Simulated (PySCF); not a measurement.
## The first ionisation energy along the halogens

All values are computed (PySCF 2.14, energy differences of UHF-based or UKS calculations, no spin-orbit coupling). Values in eV. The last column holds reference values (NIST; (s) semi-empirical, (t) theoretical, else measured). Unmarked ones compare directly (S terms, centres of terms, or small fine structure); those marked * lie between the lowest fine-structure levels and include a spin-orbit shift.

| element | configurations | UHF | LDA | PBE | r2SCAN | MP2 (valence) | SCS-MP2 (valence) | reference |
| --- | --- | --- | --- | --- | --- | --- | --- | --- |
| F (aug-cc-pVTZ-DK, spin-free X2C) | [He] 2s2 2p5 → [He] 2s2 2p4 | 15.659 | 17.959 | 17.655 | 17.548 | 17.300 | 17.287 | 17.427 |
| Cl (aug-cc-pVTZ-DK, spin-free X2C) | [Ne] 3s2 3p5 → [Ne] 3s2 3p4 | 11.758 | 13.191 | 12.962 | 12.997 | 12.750 | 12.749 | 12.974 |
| Br (aug-cc-pVTZ-DK, spin-free X2C) | [Ar] 3d10 4s2 4p5 → [Ar] 3d10 4s2 4p4 | 10.717 | 12.073 | 11.788 | 11.852 | 11.570 | 11.570 | 11.844 |
| I (aug-cc-pVTZ-DK3, spin-free X2C) | [Kr] 4d10 5s2 5p5 → [Kr] 4d10 5s2 5p4 | 9.547 | 10.808 | 10.513 | 10.540 | 10.289 | 10.291 | 10.519 |
| At (aug-cc-pVTZ-DK3, spin-free X2C) | [Xe] 4f14 5d10 6s2 6p5 → [Xe] 4f14 5d10 6s2 6p4 | 8.985 | 10.272 | 9.954 | 9.927 | 9.693 | 9.697 | 9.318 * |

```
           method  elements  mean error (eV)  mean absolute error (eV)  largest error (eV)
              UHF         4           -1.271                     1.271              -1.768
              LDA         4            0.317                     0.317               0.532
              PBE         4            0.039                     0.075               0.228
           r2SCAN         4            0.043                     0.043               0.121
    MP2 (valence)         4           -0.214                     0.214              -0.274
SCS-MP2 (valence)         4           -0.217                     0.217              -0.274
```

For At a determinant mixes LS terms or the coupling is close to jj, so these rows are model values.

Errors include the incompleteness of the basis and the frozen core.

"Valence" correlates the outer s and p shells and, in groups 3 to 12 and the f block, the outer d or f shell, open or full, or the next shell where the ion has no valence electron left; the wider scheme adds the next inner shell.
